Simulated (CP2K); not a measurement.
# PM3 run of SiNH6S+ (SMILES [NH3+][SiH2]S), part 2 of 2

CP2K 2026.2. Earlier steps stand in the parts before.

### 3 Doublet neutral SiNH6S, same level

File qs.inp:

```
&GLOBAL
    PROJECT qs
    RUN_TYPE ENERGY_FORCE
    PRINT_LEVEL MEDIUM
&END GLOBAL
&FORCE_EVAL
    METHOD Quickstep
    &DFT
        CHARGE 0
        MULTIPLICITY 2
        UKS T
        # Quickstep
        &QS
            METHOD PM3
            EPS_DEFAULT 1.0E-10
            &SE
                &COULOMB
                    CUTOFF [angstrom] 50
                    RC_RANGE [angstrom] 0
                &END COULOMB
                &EXCHANGE
                    CUTOFF [angstrom] 50
                    RC_RANGE [angstrom] 0
                &END EXCHANGE
            &END SE
        &END QS
        # isolated system
        &POISSON
            PERIODIC NONE
            POISSON_SOLVER ANALYTIC
        &END POISSON
        &SCF
            SCF_GUESS ATOMIC
            EPS_SCF 1.0E-06
            MAX_SCF 40
            &OT ON
                MINIMIZER DIIS
                PRECONDITIONER FULL_ALL
            &END OT
            &OUTER_SCF
                EPS_SCF 1.0E-06
                MAX_SCF 8
            &END OUTER_SCF
        &END SCF
        # extra output
        &PRINT
            &MOMENTS
                PERIODIC F
                REFERENCE COM
                MAX_MOMENT 1
            &END MOMENTS
            &MO_CUBES
                NLUMO 1
                NHOMO -1
                WRITE_CUBE F
            &END MO_CUBES
            &HIRSHFELD OFF
            &END HIRSHFELD
        &END PRINT
    &END DFT
    &SUBSYS
        &CELL
            ABC [angstrom] 14.6 15 15.9
            PERIODIC NONE
        &END CELL
        &COORD
            N     -0.502730     0.884910    -0.719410
            Si     0.103370    -0.784330     0.030640
            S      0.987140     0.046230     1.765330
            H     -0.985150     0.760000    -1.611420
            H      0.279850     1.524020    -0.878820
            H     -1.147040     1.363230    -0.084930
            H      0.997980    -1.241660    -1.016740
            H     -1.159490    -1.480010     0.195700
            H      1.426070    -1.072390     2.319650
        &END COORD
        &TOPOLOGY
            &CENTER_COORDINATES
            &END CENTER_COORDINATES
        &END TOPOLOGY
    &END SUBSYS
    # extra output
    &PRINT
        &FORCES ON
        &END FORCES
    &END PRINT
&END FORCE_EVAL
```

Run with:

```sh
$ OMP_NUM_THREADS=1 cp2k.psmp qs.inp > qs.out
```

The program printed:

```text
CP2K| version string:                                       CP2K version 2026.2
 CP2K| Input file name                                                    qs.inp

 GLOBAL| Basis set file name                                           BASIS_SET
 GLOBAL| Potential file name                                           POTENTIAL
 GLOBAL| Coordinate file name                                      __STD_INPUT__
 GLOBAL| Method name                                                        CP2K
 GLOBAL| Project name                                                         qs
 GLOBAL| Run type                                                   ENERGY_FORCE
 GLOBAL| FFT library                                                       FFTW3
 GLOBAL| Diagonalization library                                       ScaLAPACK
 GLOBAL| Global print level                                               MEDIUM
 GLOBAL| Total number of message passing processes                             1
 GLOBAL| Number of threads for this process                                    1
 GLOBAL| CPU model name                          AMD EPYC 9R45 96-Core Processor

 CELL| Volume [angstrom^3]:                                          3482.100000
 CELL| Vector a [angstrom]:      14.600     0.000     0.000   |a| =    14.600000
 CELL| Vector b [angstrom]:       0.000    15.000     0.000   |b| =    15.000000
 CELL| Vector c [angstrom]:       0.000     0.000    15.900   |c| =    15.900000
 CELL| Angle (b,c), alpha [degree]:                                    90.000000
 CELL| Angle (a,c), beta  [degree]:                                    90.000000
 CELL| Angle (a,b), gamma [degree]:                                    90.000000
 CELL| Numerically orthorhombic:                                             YES
 CELL| Periodicity                                                          NONE

 GENERATE|  Preliminary Number of Bonds generated:                             0
 GENERATE|  Achieved consistency in connectivity generation.

                                   2008 - 2015

 SEMIEMPIRICAL|                             Coulomb Integral cutoff/taper values
 SEMIEMPIRICAL| Cutoff [a.u.]                                             94.486
 SEMIEMPIRICAL| Taper  [a.u.]                                             94.486
 SEMIEMPIRICAL| Range  [a.u.]                                              0.000

 SEMIEMPIRICAL|                            Exchange Integral cutoff/taper values
 SEMIEMPIRICAL| Cutoff [a.u.]                                             94.486
 SEMIEMPIRICAL| Taper  [a.u.]                                             94.486
 SEMIEMPIRICAL| Range  [a.u.]                                              0.000

 ATOMIC KIND INFORMATION

  1. Atomic kind: N                                     Number of atoms:       1

     Orbital Basis Set                                           Nitrogen_STO-6G

       Number of orbital shell sets:                                           2
       Number of orbital shells:                                               2
       Number of primitive Cartesian functions:                               12
       Number of Cartesian basis functions:                                    4
       Number of spherical basis functions:                                    4
       Norm type:                                                              2

     AE Potential information for                                       Nitrogen
       Gaussian exponent of the core charge distribution:               3.555556
       Electronic configuration (s p d ...):                       2   3   0   0

  2. Atomic kind: Si                                    Number of atoms:       1

     Orbital Basis Set                                            Silicon_STO-6G

       Number of orbital shell sets:                                           2
       Number of orbital shells:                                               2
       Number of primitive Cartesian functions:                               12
       Number of Cartesian basis functions:                                    4
       Number of spherical basis functions:                                    4
       Norm type:                                                              2

     AE Potential information for                                        Silicon
       Gaussian exponent of the core charge distribution:               1.623245
       Electronic configuration (s p d ...):                       2   2   0   0

  3. Atomic kind: S                                     Number of atoms:       1

     Orbital Basis Set                                             Sulfur_STO-6G

       Number of orbital shell sets:                                           2
       Number of orbital shells:                                               2
       Number of primitive Cartesian functions:                               12
       Number of Cartesian basis functions:                                    4
       Number of spherical basis functions:                                    4
       Norm type:                                                              2

     AE Potential information for                                         Sulfur
       Gaussian exponent of the core charge distribution:               1.922338
       Electronic configuration (s p d ...):                       2   4   0   0

  4. Atomic kind: H                                     Number of atoms:       6

     Orbital Basis Set                                           Hydrogen_STO-6G

       Number of orbital shell sets:                                           1
       Number of orbital shells:                                               1
       Number of primitive Cartesian functions:                                6
       Number of Cartesian basis functions:                                    1
       Number of spherical basis functions:                                    1
       Norm type:                                                              2

     AE Potential information for                                       Hydrogen
       Gaussian exponent of the core charge distribution:              12.500000
       Electronic configuration (s p d ...):                       1   0   0   0

 MOLECULE KIND INFORMATION

 All atoms are their own molecule, skipping detailed information

 TOTAL NUMBERS AND MAXIMUM NUMBERS

  Total number of            - Atomic kinds:                                   4
                             - Atoms:                                          9
                             - Shell sets:                                    12
                             - Shells:                                        12
                             - Primitive Cartesian functions:                 72
                             - Cartesian basis functions:                     18
                             - Spherical basis functions:                     18

  Maximum angular momentum of the orbital basis functions:                     1

 MODULE QUICKSTEP: ATOMIC COORDINATES IN ANGSTROM

   Atom Kind Element         X             Y             Z       Z(eff)     Mass
      1    1 N     7      6.663980      8.362905      6.876475   5.0000  14.0067
      2    2 Si   14      7.270080      6.693665      7.626525   4.0000  28.0855
      3    3 S    16      8.153850      7.524225      9.361215   6.0000  32.0650
[... 5 lines of this table left out ...]
      9    4 H     1      8.592780      6.405605      9.915535   1.0000   1.0079

 SCF PARAMETERS         Density guess:                                    ATOMIC
                        --------------------------------------------------------
                        max_scf:                                              40
                        max_scf_history:                                       0
                        max_diis:                                              4
                        --------------------------------------------------------
                        eps_scf:                                        1.00E-06
                        eps_scf_history:                                0.00E+00
                        eps_diis:                                       0.00E+00
                        eps_eigval:                                     1.00E-05
                        --------------------------------------------------------
                        level_shift [a.u.]:                             0.000000
                        --------------------------------------------------------
                        Outer loop SCF in use
                        No variables optimised in outer loop
                        eps_scf                                         1.00E-06
                        max_scf                                                8
                        No outer loop optimization
                        step_size                                       5.00E-01

 PW_GRID| Information for grid number                                          1
 PW_GRID| Cutoff [a.u.]                                                      1.0
 PW_GRID| spherical cutoff:                                                   NO
 PW_GRID|   Bounds   1             -7       7                Points:          15
 PW_GRID|   Bounds   2             -7       7                Points:          15
 PW_GRID|   Bounds   3             -7       7                Points:          15
 PW_GRID| Volume element (a.u.^3)   6.962         Volume (a.u.^3)     23498.3759
 PW_GRID| Grid span                                                    FULLSPACE

 POISSON| Solver                                                        ANALYTIC
 POISSON| Periodicity                                                       NONE

 Extrapolation method: initial_guess

 Spin 1

 Number of electrons:                                                         11
 Number of occupied orbitals:                                                 11
 Number of molecular orbitals:                                                11

 Spin 2

 Number of electrons:                                                         10
 Number of occupied orbitals:                                                 10
 Number of molecular orbitals:                                                10

 Number of orbital functions:                                                 18
 Number of independent orbital functions:                                     18

 SCF WAVEFUNCTION OPTIMIZATION

  ----------------------------------- OT ---------------------------------------
  Minimizer      : DIIS                : direct inversion
                                         in the iterative subspace
                                         using   7 DIIS vectors
                                         safer DIIS on
  Preconditioner : FULL_ALL            : diagonalization, state selective
  Precond_solver : DEFAULT
  stepsize       :    0.15000000                  energy_gap     :    0.08000000
  eps_taylor     :   0.10000E-15                  max_taylor     :             4
  ----------------------------------- OT ---------------------------------------

  Step     Update method      Time    Convergence         Total energy    Change
  ------------------------------------------------------------------------------
     1 OT DIIS     0.15E+00    0.0     0.19958105       -15.4284090987 -1.54E+01
     2 OT DIIS     0.15E+00    0.0     0.14672247       -16.7170809676 -1.29E+00
     3 OT DIIS     0.15E+00    0.0     0.10655143       -17.2683309075 -5.51E-01
[... 36 lines of this table left out ...]
    40 OT DIIS     0.15E+00    0.0     0.00077758       -18.8684799143 -1.92E-04

  Leaving inner SCF loop after reaching    40 steps.

  Core-core repulsion energy [eV]:                            947.64264235434007
  Core Hamiltonian energy [eV]:                              -756.95161451079923
  Two-electron integral energy [eV]:                        -1408.25695516438122
  Electronic energy [eV]:                                   -1461.08009209299007

  Total energy [eV]:                                         -513.43744973864978

  Atomic reference energy [eV]:                               513.33154785072156
  Heat of formation [kcal/mol]:                                -2.44215574554891

  outer SCF iter =    1 RMS gradient =   0.78E-03 energy =        -18.8684799143

  ----------------------------------- OT ---------------------------------------
  Minimizer      : DIIS                : direct inversion
                                         in the iterative subspace
                                         using   7 DIIS vectors
                                         safer DIIS on
  Preconditioner : FULL_ALL            : diagonalization, state selective
  Precond_solver : DEFAULT
  stepsize       :    0.15000000                  energy_gap     :    0.08000000
  eps_taylor     :   0.10000E-15                  max_taylor     :             4
  ----------------------------------- OT ---------------------------------------

  Step     Update method      Time    Convergence         Total energy    Change
  ------------------------------------------------------------------------------
     1 OT DIIS     0.15E+00    0.0     0.00192629       -18.8686445444 -1.65E-04
     2 OT DIIS     0.15E+00    0.0     0.00160396       -18.8688369821 -1.92E-04
     3 OT DIIS     0.15E+00    0.0     0.00074028       -18.8692787149 -4.42E-04
[... 17 lines of this table left out ...]
    21 OT DIIS     0.15E+00    0.0     0.00000094       -18.8702941315 -1.57E-10

  *** SCF run converged in    21 steps ***

  Core-core repulsion energy [eV]:                            947.64264235434007
  Core Hamiltonian energy [eV]:                              -757.93633487603461
  Two-electron integral energy [eV]:                        -1406.38624915465448
  Electronic energy [eV]:                                   -1461.12945945336173

  Total energy [eV]:                                         -513.48681709902166

  Atomic reference energy [eV]:                               513.33154785072156
  Heat of formation [kcal/mol]:                                -3.58059421093759

  outer SCF iter =    2 RMS gradient =   0.94E-06 energy =        -18.8702941315
  outer SCF loop converged in   2 iterations or   61 steps

 POPULATION ANALYSIS

 # Atom  Element  Kind  Atomic population (alpha,beta)   Net charge  Spin moment
      1     N        1           2.290533     2.241949     0.467518     0.048584
      2     Si       2           2.138988     1.698752     0.162260     0.440236
      3     S        3           3.471830     2.954498    -0.426328     0.517332
[... 5 lines of this table left out ...]
      9     H        4           0.457594     0.481980     0.060426    -0.024386
 # Total charge and spin        11.000000    10.000000    -0.000000

 SE_DIPOLE| Dipole type                                             non-periodic
 SE_DIPOLE| Moment [a.u.]           1.35989604      -0.79749992       2.26510608
 SE_DIPOLE| Moment [Debye]          3.45651064      -2.02704242       5.75732483
 SE_DIPOLE| Derivative [a.u.]       0.00000000       0.00000000       0.00000000

 *** WARNING in qs_scf_post_se.F:140 :: Printing of MO cube files not ***
 *** implemented for Semi-Empirical method.                           ***

 ENERGY| Total FORCE_EVAL ( QS ) energy [hartree]            -18.870294131664775

 FORCES| Atomic forces [hartree/bohr]
 FORCES|   Atom     x               y               z               |f|
 FORCES|      1 -4.57454118E-03  2.05703829E-03 -7.60224029E-03   9.10779287E-03
 FORCES|      2  5.04904487E-03  4.27474679E-02  1.73623566E-02   4.64143328E-02
 FORCES|      3 -8.04422826E-04 -1.03569121E-02 -3.41690552E-03   1.09356283E-02
[... 6 lines of this table left out ...]
 FORCES| Sum    -1.59594560E-16 -6.93889390E-18 -5.46437895E-16
 FORCES| Total atomic force                                       5.69309182E-16

 MEMORY| Estimated peak process memory [MiB]                                 188

 -------------------------------------------------------------------------------
 ----                             MULTIGRID INFO                            ----
 -------------------------------------------------------------------------------
 total grid count     :          1806              cutoff [a.u.]            1.00

 -------------------------------------------------------------------------------
 -                                                                             -
 -                                T I M I N G                                  -
 -                                                                             -
 -------------------------------------------------------------------------------
 SUBROUTINE                       CALLS  ASD         SELF TIME        TOTAL TIME
                                MAXIMUM       AVERAGE  MAXIMUM  AVERAGE  MAXIMUM
 CP2K                                 1  1.0    0.003    0.003    0.849    0.849
 qs_forces                            1  2.0    0.000    0.000    0.841    0.841
 qs_energies                          1  3.0    0.000    0.000    0.839    0.839
 scf_env_do_scf                       1  4.0    0.000    0.000    0.835    0.835
 scf_env_do_scf_inner_loop           61  5.0    0.005    0.005    0.819    0.819
 qs_scf_new_mos                      61  6.0    0.001    0.001    0.755    0.755
 qs_scf_loop_do_ot                   61  7.0    0.000    0.000    0.755    0.755
 ot_scf_mini                         61  8.0    0.001    0.001    0.724    0.724
 dbcsr_multiply_generic            2744 11.3    0.038    0.038    0.633    0.633
 ot_mini                             61  9.0    0.000    0.000    0.497    0.497
 qs_ot_get_derivative               122 10.0    0.000    0.000    0.386    0.386
 make_m2s                          5488 12.3    0.019    0.019    0.318    0.318
 qs_ot_get_derivative_diag           94 11.0    0.001    0.001    0.226    0.226
 make_images                       5488 13.3    0.052    0.052    0.191    0.191
 qs_ot_get_p                        126  8.9    0.000    0.000    0.169    0.169
 -------------------------------------------------------------------------------

 -------------------------------------------------------------------------------
```

Wall time 1.7 s (1 thread of AMD EPYC 9R45 (Zen 5), shared host); peak memory 0.19 GiB.

### 4 What came out

What follows sums up all 2 parts.

At PM3:

| quantity | value |
| --- | --- |
| singlet SiNH6S+: total energy | -18.63821 Eh |
| singlet SiNH6S+: HOMO energy | -13.60 eV |
| singlet SiNH6S+: heat of formation at this unrelaxed shape | 142.1 kcal/mol |
| singlet SiNH6S+: largest force on an atom | 1.458 eV/Å |
| doublet neutral SiNH6S: total energy | -18.87029 Eh |
| doublet neutral SiNH6S: dipole moment | 7.01 D |
| doublet neutral SiNH6S: heat of formation at this unrelaxed shape | -3.6 kcal/mol |
| doublet neutral SiNH6S: largest force on an atom | 2.387 eV/Å |
| vertical electron affinity (to the doublet neutral) | 6.315 eV |

In words: At fixed nuclei the extra electron is bound by 6.32 eV (609 kJ/mol). The largest force (singlet SiNH6S+) is 1.46 eV/Å: the shape isn't a stationary point for this species at this level. 
